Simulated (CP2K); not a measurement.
**CHF3S (trifluoromethanethiol) at PM3**

What is the energy difference between two shapes of CHF3S (trifluoromethanethiol) at PM3? 

Program for the calculation: CP2K 2026.2.

1 further run of the same task is left out (set aside as unsound or not needed).

## 1. Starting point

CHF3S: 6 atoms, total charge 0, spin state singlet. SMILES: `FC(F)(F)S`. The coordinates come from a PBE0-D4/def2-TZVP relaxation.

Bond lengths: F1–C2 1.331 Å, C2–F3 1.333 Å, C2–F4 1.333 Å, C2–S5 1.805 Å, S5–H6 1.343 Å. Angles: F1–C2–F3 108.2°, F1–C2–F4 108.2°, F1–C2–S5 108.0°, F3–C2–F4 106.9°, F3–C2–S5 112.7°, F4–C2–S5 112.7°, C2–S5–H6 93.2°.

## 2. Energy and forces at PM3

molecule.xyz

```xyz
6

F      0.555700    -0.904600     1.298300
C      0.126100    -0.394900     0.146500
F     -0.982300    -1.045000    -0.208500
F      1.041700    -0.649700    -0.788400
S     -0.150000     1.372100     0.387100
H     -0.549200     1.558100    -0.881200
```

run.py

```python
import numpy as np
from ase.io import read
from ase.calculators.cp2k import CP2K

atoms = read("molecule.xyz")
atoms.set_cell([14.0, 14.6, 14.2])
atoms.center()
inp = """
&FORCE_EVAL
    METHOD QS
    &DFT
        CHARGE 0
        MULTIPLICITY 1
        &QS
            METHOD PM3
            EPS_DEFAULT 1.0E-10
            &SE
                &COULOMB
                    CUTOFF [angstrom] 50
                    RC_RANGE [angstrom] 0
                &END COULOMB
                &EXCHANGE
                    CUTOFF [angstrom] 50
                    RC_RANGE [angstrom] 0
                &END EXCHANGE
            &END SE
        &END QS
        &POISSON
            PERIODIC NONE
            POISSON_SOLVER ANALYTIC
        &END POISSON
        &SCF
            SCF_GUESS ATOMIC
            EPS_SCF 1.0E-07
            MAX_SCF 30
            &OT ON
                MINIMIZER DIIS
                PRECONDITIONER FULL_SINGLE_INVERSE
            &END OT
            &OUTER_SCF
                EPS_SCF 1.0E-07
                MAX_SCF 5
            &END OUTER_SCF
        &END SCF
        &PRINT
            &MOMENTS
                PERIODIC F
                REFERENCE COM
                MAX_MOMENT 1
            &END MOMENTS
            &MO_CUBES
                NLUMO 5
                NHOMO -1
                WRITE_CUBE F
            &END MO_CUBES
            &HIRSHFELD OFF
            &END HIRSHFELD
        &END PRINT
    &END DFT
    &SUBSYS
    &END SUBSYS
&END FORCE_EVAL
"""
calc = CP2K(command="cp2k.psmp -s", label="gas", inp=inp, basis_set=None, basis_set_file=None, potential_file=None, pseudo_potential=None, xc=None, cutoff=None, max_scf=None, charge=None, uks=False,
            force_eval_method=None, print_level="LOW", poisson_solver=None, stress_tensor=False)
atoms.calc = calc
e = atoms.get_potential_energy()
f = atoms.get_forces()
print(f"energy = {e:.6f} eV")
print("forces (eV/angstrom):")
for s, v in zip(atoms.get_chemical_symbols(), f):
    print(f"{s:2s} {v[0]:10.5f} {v[1]:10.5f} {v[2]:10.5f}")
```

On the command line:

```
$ OMP_NUM_THREADS=1 python run.py
```

What it wrote:

```text
energy = -1640.909277 eV
forces (eV/angstrom):
F     0.56985   -1.60515    0.89585
C    -0.02895    0.80502    0.44218
F    -0.82668   -1.52656   -0.40474
F     0.97342   -1.17471   -0.92008
S    -0.68337    3.05779   -0.30119
H    -0.00427    0.44361    0.28798
```

gas.out:

```text
CP2K| version string:                                       CP2K version 2026.2
 CP2K| Input file name                                                   gas.inp

 GLOBAL| Basis set file name                                           BASIS_SET
 GLOBAL| Potential file name                                           POTENTIAL
 GLOBAL| Coordinate file name                                      __STD_INPUT__
 GLOBAL| Method name                                                        CP2K
 GLOBAL| Project name                                                        gas
 GLOBAL| Run type                                                   ENERGY_FORCE
 GLOBAL| FFT library                                                       FFTW3
 GLOBAL| Diagonalization library                                       ScaLAPACK
 GLOBAL| Global print level                                                  LOW
 GLOBAL| Total number of message passing processes                             1
 GLOBAL| Number of threads for this process                                    1
 GLOBAL| CPU model name                                 Intel(R) Xeon(R) 6975P-C

 GENERATE|  Preliminary Number of Bonds generated:                             0
 GENERATE|  Achieved consistency in connectivity generation.

 *** WARNING in qs_kind_types.F:2264 :: Information provided in the input ***
[... 5 lines left out ...]
 *** WARNING in qs_kind_types.F:2264 :: Information provided in the input ***
[... 72 lines left out ...]
  Step     Update method      Time    Convergence         Total energy    Change
[... 17 lines left out ...]
  Heat of formation [kcal/mol]:                              -128.93212765571465
[... 15 lines left out ...]
  Step     Update method      Time    Convergence         Total energy    Change
[... 14 lines left out ...]
  Total energy [eV]:                                        -1640.90927735204991
[... 4 lines left out ...]
  outer SCF iter =    2 RMS gradient =   0.80E-07 energy =        -60.3023089896
[... 2 lines left out ...]
 SE_DIPOLE| Dipole type                                             non-periodic
[... 1 line left out ...]
 SE_DIPOLE| Moment [Debye]          0.53963166      -0.94189562       1.24247012
[... 2 lines left out ...]
 *** WARNING in qs_scf_post_se.F:140 :: Printing of MO cube files not ***
[... 28 lines left out ...]
 -------------------------------------------------------------------------------
```

Run time: 1.5 s. Hardware: 1 thread of Intel Xeon 6975P-C (Granite Rapids), shared host; peak memory 0.18 GiB.

## 3. The distorted shape at the same level

molecule.xyz

```xyz
6

F      0.561037    -0.919312     1.337428
C      0.147162    -0.407556     0.154827
F     -0.980829    -1.054875    -0.241761
F      1.091923    -0.673369    -0.811297
S     -0.170021     1.364467     0.349643
H     -0.557421     1.571939    -0.893412
```

job.py

```python
import numpy as np
from ase.io import read
from ase.calculators.cp2k import CP2K

atoms = read("molecule.xyz")
atoms.set_cell([14.1, 14.6, 14.2])
atoms.center()
inp = """
&FORCE_EVAL
 METHOD QUICKSTEP
 &DFT
  # Quickstep
  &QS
   METHOD PM3
   EPS_DEFAULT 1.0E-10
   &SE
    &COULOMB
     CUTOFF [angstrom] 50
     RC_RANGE [angstrom] 0
    &END COULOMB
    &EXCHANGE
     CUTOFF [angstrom] 50
     RC_RANGE [angstrom] 0
    &END EXCHANGE
   &END SE
  &END QS
  &POISSON
   PERIODIC NONE
   POISSON_SOLVER ANALYTIC
  &END POISSON
  # SCF settings
  &SCF
   SCF_GUESS ATOMIC
   EPS_SCF 1.0E-07
   MAX_SCF 30
   &OT
    MINIMIZER DIIS
    PRECONDITIONER FULL_SINGLE_INVERSE
   &END OT
   &OUTER_SCF
    EPS_SCF 1.0E-07
    MAX_SCF 5
   &END OUTER_SCF
  &END SCF
  # extra output
  &PRINT
   &MOMENTS
    PERIODIC F
    REFERENCE COM
    MAX_MOMENT 1
   &END MOMENTS
   &MO_CUBES
    NLUMO 5
    NHOMO -1
    WRITE_CUBE F
   &END MO_CUBES
   &HIRSHFELD OFF
   &END HIRSHFELD
  &END PRINT
 &END DFT
 &SUBSYS
 &END SUBSYS
&END FORCE_EVAL
"""
calc = CP2K(command="cp2k.psmp -s", label="mol", inp=inp, basis_set=None, basis_set_file=None, potential_file=None, pseudo_potential=None, xc=None, cutoff=None, max_scf=None, charge=None, uks=False,
            force_eval_method=None, print_level="LOW", poisson_solver=None, stress_tensor=False)
atoms.calc = calc
e = atoms.get_potential_energy()
f = atoms.get_forces()
print(f"energy = {e:.6f} eV")
print("forces (eV/angstrom):")
for s, v in zip(atoms.get_chemical_symbols(), f):
    print(f"{s:2s} {v[0]:10.5f} {v[1]:10.5f} {v[2]:10.5f}")
```

On the command line:

```
$ OMP_NUM_THREADS=1 python job.py
```

What it wrote:

```text
energy = -1640.958306 eV
forces (eV/angstrom):
F    -0.00686   -0.84355   -0.86024
C     0.52020   -0.64569   -0.73810
F     0.82450   -0.83357    0.22158
F    -0.91035   -0.64235    1.23869
S    -0.40298    2.72096    0.06343
H    -0.02451    0.24421    0.07463
```

mol.out:

```text
CP2K| version string:                                       CP2K version 2026.2
 CP2K| Input file name                                                   mol.inp

 GLOBAL| Basis set file name                                           BASIS_SET
 GLOBAL| Potential file name                                           POTENTIAL
 GLOBAL| Coordinate file name                                      __STD_INPUT__
 GLOBAL| Method name                                                        CP2K
 GLOBAL| Project name                                                        mol
 GLOBAL| Run type                                                   ENERGY_FORCE
 GLOBAL| FFT library                                                       FFTW3
 GLOBAL| Diagonalization library                                       ScaLAPACK
 GLOBAL| Global print level                                                  LOW
 GLOBAL| Total number of message passing processes                             1
 GLOBAL| Number of threads for this process                                    1
 GLOBAL| CPU model name                                 Intel(R) Xeon(R) 6975P-C

 GENERATE|  Preliminary Number of Bonds generated:                             0
 GENERATE|  Achieved consistency in connectivity generation.

 *** WARNING in qs_kind_types.F:2264 :: Information provided in the input ***
[... 5 lines left out ...]
 *** WARNING in qs_kind_types.F:2264 :: Information provided in the input ***
[... 72 lines left out ...]
  Step     Update method      Time    Convergence         Total energy    Change
[... 17 lines left out ...]
  Heat of formation [kcal/mol]:                              -130.08738750072885
[... 15 lines left out ...]
  Step     Update method      Time    Convergence         Total energy    Change
[... 14 lines left out ...]
  Total energy [eV]:                                        -1640.95830645375668
[... 4 lines left out ...]
  outer SCF iter =    2 RMS gradient =   0.85E-07 energy =        -60.3041107760
[... 2 lines left out ...]
 SE_DIPOLE| Dipole type                                             non-periodic
[... 1 line left out ...]
 SE_DIPOLE| Moment [Debye]          0.52618927      -0.98960715       1.14327990
[... 2 lines left out ...]
 *** WARNING in qs_scf_post_se.F:140 :: Printing of MO cube files not ***
[... 28 lines left out ...]
 -------------------------------------------------------------------------------
```

Wall time 1.6 s (1 thread of Intel Xeon 6975P-C (Granite Rapids), shared host); peak memory 0.19 GiB.

## 4. What came out

At PM3:

```
                              quantity            value
             first shape: total energy     -60.30231 Eh
            first shape: dipole moment           1.65 D
        first shape: heat of formation  -129.0 kcal/mol
         distorted shape: total energy     -60.30411 Eh
        distorted shape: dipole moment           1.60 D
    distorted shape: heat of formation  -130.1 kcal/mol
energy change with the atoms displaced        -0.049 eV
```

What this shows: With the atoms displaced the energy falls by 0.05 eV (1.1 kcal/mol). The first shape isn't relaxed at this level, so the change isn't measured from a minimum.
